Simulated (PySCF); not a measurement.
**C6H8: NMR shifts, electronic excitations and K edges in gas and solvents**

Aim: compute the NMR shifts, electronic excitations and K edges of C6H8 (`C#C[C@@H]1C[C@@H]1C`), and see what a dielectric continuum does where one was used.

The runs use PySCF 2.14.0, with density-fitted response routines of our own; the level of theory stands in each step. All values are computed, except where a source is named. Atoms count from 0, in the outputs and in this text.

**1. Starting geometry**

14 atoms, charge 0, multiplicity 1; geometry from: GFN2-xTB.

Bonds of the start (Å): C0–C1 1.20, C1–C2 1.43, C2–C3 1.51, C3–C4 1.50, C4–C5 1.51, C4–C2 1.51, C0–H6 1.05, C2–H7 1.08, C3–H8 1.08, C3–H9 1.08, C4–H10 1.08, C5–H11 1.09, C5–H12 1.09, C5–H13 1.09.

**2. Relaxing the molecule at PBE0-D3(BJ)/def2-SVP**

The job: settings as JSON, then the geometry in Å.

```
{"job": {"xc": "PBE0", "basis": "def2-SVP", "d3": "d3bj", "grid": 1, "kind": "geom"}, "charge": 0, "multiplicity": 1}
C      2.151898    -0.872671     1.254134
C      1.540676    -0.293659     0.401575
C      0.805254     0.395864    -0.608906
C     -0.199586     1.447083    -0.204440
C     -0.676806     0.146240    -0.768266
C     -1.377570    -0.846867     0.122029
H      2.696244    -1.378571     1.993967
H      1.380346     0.577229    -1.510544
H     -0.269666     2.341850    -0.804658
H     -0.337940     1.616817     0.852829
H     -1.051312     0.160452    -1.785865
H     -1.288138    -1.853250    -0.283935
H     -0.938524    -0.839986     1.116713
H     -2.435553    -0.601003     0.203202
```

The program printed:

```text
step   0  E = -232.90942537  max force = 0.015492
step   1  E = -232.91147925  max force = 0.002786
step   2  E = -232.91150044  max force = 0.000325
step   3  E = -232.91150204  max force = 0.000161
optimisation converged
```

Wall time 49 s (1 thread, shared host).

Step by step:

```
step  energy from step 0 (eV)  largest force component (eV/Å)
   0                   0.0000                          0.7966
   1                  -0.0559                          0.1433
   2                  -0.0565                          0.0167
   3                  -0.0565                          0.0083
```

Close pairs (by a distance rule), those that changed most:

```
  bond  before (Å)  after (Å)  change (Å)
 C0–H6       1.049      1.074      +0.025
 C0–C1       1.198      1.213      +0.015
 C3–H9       1.080      1.093      +0.014
 C3–H8       1.080      1.093      +0.013
C5–H12       1.087      1.100      +0.012
C5–H11       1.089      1.101      +0.012
C5–H13       1.089      1.101      +0.012
C4–H10       1.084      1.095      +0.011
```

The end geometry stands in the next job.

```
                         at the end point                value
  point group (found at 0.08 Å tolerance)                   C1
rotational constants (GHz, main isotopes)  6.073, 2.849, 2.228
                        dipole moment (D)                 0.93
```

**3. NMR shieldings: PBE0/pcSseg-1 in chloroform**

The job: settings as JSON, then the geometry in Å.

```
{"job": {"kind": "nmr", "xc": "PBE0", "basis": "pcSseg-1", "solvent": "chloroform", "pop": true}, "charge": 0, "multiplicity": 1}
C      2.201860    -1.014039     1.377672
C      1.571237    -0.425791     0.525045
C      0.823292     0.265110    -0.489317
C     -0.183439     1.329195    -0.107949
C     -0.667533     0.027054    -0.654926
C     -1.395922    -0.961263     0.211958
H      2.765837    -1.531932     2.130370
H      1.383748     0.440251    -1.413807
H     -0.231235     2.224398    -0.732750
H     -0.319301     1.510604     0.961693
H     -0.997454     0.049072    -1.699164
H     -1.306656    -1.982426    -0.189703
H     -0.986821    -0.970859     1.232740
H     -2.466661    -0.711941     0.273795
```

Level: GIAO PBE0/pcSseg-1 NMR shielding, non-relativistic, IEF-PCM chloroform.

The program printed:

```text
coarse grid: 11480 points
cycle   1  E = -232.9658114200  dE =  7.532e-01  |g| = 3.731e-01  |ddm| = 3.435e+00
cycle   2  E = -232.9733969810  dE = -7.586e-03  |g| = 3.430e-01  |ddm| = 7.341e-01
cycle   3  E = -233.0039441781  dE = -3.055e-02  |g| = 3.588e-02  |ddm| = 3.275e-01
cycle   4  E = -233.0041668566  dE = -2.227e-04  |g| = 1.858e-02  |ddm| = 4.676e-02
cycle   5  E = -233.0042467842  dE = -7.993e-05  |g| = 6.135e-03  |ddm| = 1.882e-02
cycle   6  E = -233.0042535564  dE = -6.772e-06  |g| = 2.932e-03  |ddm| = 6.677e-03
final grid: 110224 points
cycle   7  E = -233.0423116536  dE = -2.254e-05  |g| = 1.000e-02  |ddm| = 4.738e-02
cycle   8  E = -233.0422642662  dE =  4.739e-05  |g| = 1.696e-02  |ddm| = 2.210e-02
cycle   9  E = -233.0423364199  dE = -7.215e-05  |g| = 2.801e-03  |ddm| = 1.381e-02
cycle  10  E = -233.0423383160  dE = -1.896e-06  |g| = 2.508e-04  |ddm| = 2.021e-03
cycle  11  E = -233.0423383295  dE = -1.352e-08  |g| = 1.026e-04  |ddm| = 3.146e-04
cycle  12  E = -233.0423383321  dE = -2.621e-09  |g| = 1.860e-05  |ddm| = 1.131e-04
cycle  13  E = -233.0423383322  dE = -7.674e-11  |g| = 4.640e-06  |ddm| = 2.017e-05
converged SCF energy = -233.0423383322

GIAO shielding tensors (ppm)
atom      isotropic    diamagn.    paramagn.     s11        s22        s33       span
  0 C      113.215     258.479    -145.265     32.069     43.690    263.885    231.816
  1 C       94.341     256.307    -161.965    -10.606      1.699    291.931    302.537
  2 C      177.682     253.396     -75.714    147.397    165.317    220.331     72.934
  3 C      167.254     252.164     -84.910    141.944    161.995    197.823     55.878
  4 C      169.138     250.971     -81.833    140.409    164.005    203.000     62.592
  5 C      168.522     245.346     -76.824    155.113    163.896    186.559     31.446
  6 H       29.363      32.874      -3.511     23.678     23.987     40.424     16.746
  7 H       29.893      29.067       0.825     22.053     27.482     40.143     18.090
  8 H       30.308      30.181       0.127     24.881     25.807     40.235     15.353
  9 H       30.986      30.571       0.415     25.915     28.979     38.064     12.149
 10 H       30.339      30.849      -0.510     23.359     27.493     40.166     16.807
 11 H       29.779      28.495       1.284     25.274     26.958     37.105     11.831
 12 H       30.573      29.608       0.965     25.687     30.092     35.941     10.254
 13 H       29.750      27.852       1.898     24.998     27.116     37.137     12.139
```

Wall time 34 s (1 thread, shared host).

Shifts follow as δ = σ(reference) − σ, with reference shieldings (ppm) from runs at the same level and on the same kind of geometry: 1H TMS 31.25, 13C TMS 185.2. The references are single molecules in the same continuum. Atoms listed in one row are averaged.

```
        atoms                               environment  σ (ppm)  δ (ppm)
           C1                             alkyne carbon     94.3     90.8
           C0                    terminal alkyne carbon    113.2     72.0
           C3                three-membered-ring carbon    167.3     17.9
           C5                             methyl carbon    168.5     16.6
           C4                three-membered-ring carbon    169.1     16.0
           C2                three-membered-ring carbon    177.7      7.5
           H6      hydrogen on a terminal alkyne carbon    29.36     1.88
           H7  hydrogen on a three-membered-ring carbon    29.89     1.35
H11, H12, H13               hydrogen on a methyl carbon    30.03     1.21
           H8  hydrogen on a three-membered-ring carbon    30.31     0.94
          H10  hydrogen on a three-membered-ring carbon    30.34     0.91
           H9  hydrogen on a three-membered-ring carbon    30.99     0.26
```

Charges from the same density, by scheme (e):

```
atoms  Mulliken    IAO  Hirshfeld  ESP fit
   C0     -0.42  -0.28      -0.14    -0.50
   C1      0.27  -0.03      -0.05     0.03
   C2     -0.26  -0.16      -0.04    -0.11
   C3     -0.15  -0.28      -0.08    -0.39
   C4     -0.29  -0.11      -0.02     0.12
   C5     -0.20  -0.41      -0.11    -0.55
```

Mayer bond orders: C0–C1 2.46, C1–C2 1.07, C2–C3 0.92, C3–C4 0.95, C4–C5 1.05, C4–C2 0.91.

Ring of atoms C2, C3, C4: NICS(0) -43.8, NICS(1) -8.7, NICS(1)zz -21.9 ppm (means of both faces).

In rings of three or four atoms NICS is ruled by the nearby σ bonds, so it says little on aromaticity.

**4. Nuclear shieldings: PBE0/pcSseg-1 in methanol**

Settings changed since step 3:

```diff
@@ -1,2 +1,2 @@
-{"job": {"kind": "nmr", "xc": "PBE0", "basis": "pcSseg-1", "solvent": "chloroform", "pop": true}, "charge": 0, "multiplicity": 1}
+{"job": {"kind": "nmr", "xc": "PBE0", "basis": "pcSseg-1", "solvent": "methanol", "pop": false}, "charge": 0, "multiplicity": 1}
 C      2.201860    -1.014039     1.377672
```

With the program's defaults for keys left out, this is: GIAO PBE0/pcSseg-1 NMR shielding, non-relativistic, IEF-PCM methanol.

The program printed:

```text
coarse grid: 11480 points
cycle   1  E = -232.9680343457  dE =  7.511e-01  |g| = 3.705e-01  |ddm| = 3.434e+00
cycle   2  E = -232.9759577747  dE = -7.923e-03  |g| = 3.381e-01  |ddm| = 7.050e-01
cycle   3  E = -233.0055418378  dE = -2.958e-02  |g| = 3.635e-02  |ddm| = 3.157e-01
cycle   4  E = -233.0057569240  dE = -2.151e-04  |g| = 2.041e-02  |ddm| = 4.618e-02
cycle   5  E = -233.0058487598  dE = -9.184e-05  |g| = 7.785e-03  |ddm| = 1.905e-02
cycle   6  E = -233.0058614197  dE = -1.266e-05  |g| = 2.693e-03  |ddm| = 7.654e-03
cycle   7  E = -233.0058632807  dE = -1.861e-06  |g| = 3.264e-04  |ddm| = 2.177e-03
final grid: 110224 points
cycle   8  E = -233.0439253797  dE = -3.338e-05  |g| = 6.754e-03  |ddm| = 4.695e-02
cycle   9  E = -233.0439227534  dE =  2.626e-06  |g| = 7.585e-03  |ddm| = 1.349e-02
cycle  10  E = -233.0439373548  dE = -1.460e-05  |g| = 1.109e-03  |ddm| = 6.940e-03
cycle  11  E = -233.0439376364  dE = -2.816e-07  |g| = 3.364e-04  |ddm| = 1.048e-03
cycle  12  E = -233.0439376615  dE = -2.506e-08  |g| = 1.139e-04  |ddm| = 2.807e-04
cycle  13  E = -233.0439376647  dE = -3.203e-09  |g| = 1.668e-05  |ddm| = 1.107e-04
cycle  14  E = -233.0439376647  dE = -5.906e-11  |g| = 4.958e-06  |ddm| = 1.806e-05
converged SCF energy = -233.0439376647

GIAO shielding tensors (ppm)
atom      isotropic    diamagn.    paramagn.     s11        s22        s33       span
  0 C      113.213     258.129    -144.916     31.851     43.500    264.289    232.438
  1 C       93.744     256.749    -163.004    -11.509      0.849    291.893    303.402
  2 C      178.006     253.380     -75.374    147.746    165.543    220.729     72.984
  3 C      167.305     252.226     -84.921    141.971    162.133    197.811     55.840
  4 C      169.158     250.883     -81.726    140.270    164.273    202.930     62.660
  5 C      168.673     245.518     -76.845    155.128    164.110    186.780     31.651
  6 H       29.243      32.783      -3.540     23.510     23.821     40.398     16.888
  7 H       29.837      29.005       0.833     21.990     27.373     40.150     18.160
  8 H       30.238      30.092       0.146     24.805     25.689     40.219     15.414
  9 H       30.968      30.550       0.417     25.901     28.941     38.061     12.161
 10 H       30.253      30.742      -0.489     23.267     27.361     40.131     16.864
 11 H       29.781      28.510       1.271     25.275     26.953     37.116     11.841
 12 H       30.611      29.657       0.954     25.734     30.125     35.974     10.239
 13 H       29.699      27.814       1.885     24.931     27.049     37.117     12.186
```

Wall time 30 s (1 thread, shared host).

Key values: δ C1 91.7, C0 72.3, C3 18.2, C5 16.8, H6 2.00, H7 1.40 ppm.

**5. TDDFT and polarisability: PBE0/def2-SVPD**

Settings changed since step 4:

```diff
@@ -1,2 +1,2 @@
-{"job": {"kind": "nmr", "xc": "PBE0", "basis": "pcSseg-1", "solvent": "methanol", "pop": false}, "charge": 0, "multiplicity": 1}
+{"job": {"kind": "uv", "xc": "PBE0", "basis": "def2-SVPD", "dynamic": true, "nstates": 6, "ntriplets": 0}, "charge": 0, "multiplicity": 1}
 C      2.201860    -1.014039     1.377672
```

Method: TDDFT PBE0/def2-SVPD, vertical, gas phase, core orbitals frozen in the response.

The program printed:

```text
coarse grid: 11480 points
cycle   1  E = -232.8364992358  dE =  7.018e-01  |g| = 3.630e-01  |ddm| = 8.845e+00
cycle   2  E = -232.8416055598  dE = -5.106e-03  |g| = 3.451e-01  |ddm| = 1.969e+00
cycle   3  E = -232.8742550858  dE = -3.265e-02  |g| = 3.809e-02  |ddm| = 7.413e-01
cycle   4  E = -232.8744537409  dE = -1.987e-04  |g| = 2.493e-02  |ddm| = 1.342e-01
cycle   5  E = -232.8745840538  dE = -1.303e-04  |g| = 1.111e-02  |ddm| = 5.246e-02
cycle   6  E = -232.8746145079  dE = -3.045e-05  |g| = 2.771e-03  |ddm| = 1.970e-02
cycle   7  E = -232.8746164219  dE = -1.914e-06  |g| = 4.364e-04  |ddm| = 6.960e-03
final grid: 110224 points
cycle   8  E = -232.9119643433  dE = -3.355e-05  |g| = 6.625e-03  |ddm| = 1.874e-01
cycle   9  E = -232.9119595359  dE =  4.807e-06  |g| = 7.951e-03  |ddm| = 2.850e-02
cycle  10  E = -232.9119756352  dE = -1.610e-05  |g| = 1.869e-03  |ddm| = 1.269e-02
cycle  11  E = -232.9119765092  dE = -8.740e-07  |g| = 3.278e-04  |ddm| = 3.038e-03
cycle  12  E = -232.9119765338  dE = -2.460e-08  |g| = 1.094e-04  |ddm| = 8.470e-04
cycle  13  E = -232.9119765369  dE = -3.044e-09  |g| = 2.314e-05  |ddm| = 2.933e-04
cycle  14  E = -232.9119765370  dE = -1.296e-10  |g| = 4.909e-06  |ddm| = 8.118e-05
converged SCF energy = -232.9119765370

Static polarisability (au): isotropic 69.046, principal 56.269 63.662 87.209

Singlet excitations
state   eV       nm        f      main configurations
  1   6.1076    203.0   0.00069   H->L 0.69, H->L+2 0.12
  2   6.5329    189.8   0.01690   H->L+1 0.43, H-1->L 0.34
  3   6.7039    184.9   0.00274   H-1->L+1 0.74, H-1->L+2 0.10
  4   7.0304    176.4   0.02332   H->L+2 0.64, H->L 0.19
  5   7.3765    168.1   0.06002   H-1->L 0.43, H-1->L+2 0.31
  6   7.4896    165.5   0.01565   H->L+4 0.53, H->L+3 0.14, H->L+5 0.10
```

It took 49 s on 1 thread, shared host.

Frontier orbitals and where they lie:

```
orbital     eV                      atoms
 HOMO−3  -9.53  C2 24 %, C1 19 %, C3 11 %
 HOMO−2  -8.86  C4 20 %, C3 20 %, C1 14 %
 HOMO−1  -7.56   C0 34 %, C1 31 %, C3 8 %
   HOMO  -7.14  C0 33 %, C1 27 %, C2 14 %
   LUMO   0.64  C0 13 %, H7 13 %, C2 12 %
 LUMO+1   1.00  C0 27 %, C1 23 %, C3 10 %
 LUMO+2   1.15  C0 29 %, C1 17 %, C5 13 %
```

With each of the 6 states as a Gaussian band of 0.4 eV half-width at 1/e, the curve within the window shown has maxima at 169 nm (ε 3,500) L/(mol cm). Beyond the last state computed it falls off for lack of states. The curve at chosen wavelengths:

(nm, ε (L/mol/cm)): (159, 1223), (162, 2180), (164, 2796), (167, 3400), (169, 3499), (172, 3236), (175, 2697), (177, 2313), (180, 1823), (182, 1576), (185, 1309), (188, 1114), (190, 995), (193, 812), (195, 686), (198, 504), (201, 345), (203, 259), (206, 161), (208, 114), (211, 66), (214, 37), (216, 25), (219, 14), (221, 9), (224, 5)

Further results of this job:

```
           property  computed
  dipole moment (D)      1.00
polarisability (Å³)     10.23
 HOMO–LUMO gap (eV)      7.77
      −ε(HOMO) (eV)      7.14
C6 with itself (au)      1929
```

(Continued in part 2 of 2.)
